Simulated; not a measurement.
Name a neutral molecule of C, N, O and H with HOMO energy (B3LYP/def2-TZVPP) between -6.60 and -6.30 eV and LUMO energy (B3LYP/def2-TZVPP) between 0.70 and 1.00 eV (PBE0-D4/def2-TZVP geometry).

`CCNCO` (-6.52 eV, 0.78 eV); `CNCO` (-6.58 eV, 0.85 eV); `C1COCN1` (-6.48 eV, 0.74 eV); `CN(C)CO` (-6.31 eV, 0.86 eV); `CNC(C)O` (-6.54 eV, 0.84 eV); `CNC(N)O` (-6.58 eV, 0.77 eV). Other molecules can fit too; these were computed, each in one conformer that needn't be the lowest.

B3LYP here is the variant with VWN-RPA as its local correlation; programs differ in this.

Wall-clock times of runs on species here: PBE0-D4/def2-TZVP vibrational analysis (4 runs), 96 s to 3.4 min each. They ran on 2 to 4 threads of various Arm Neoverse and Intel Xeon processors. Shared hosts; development build.
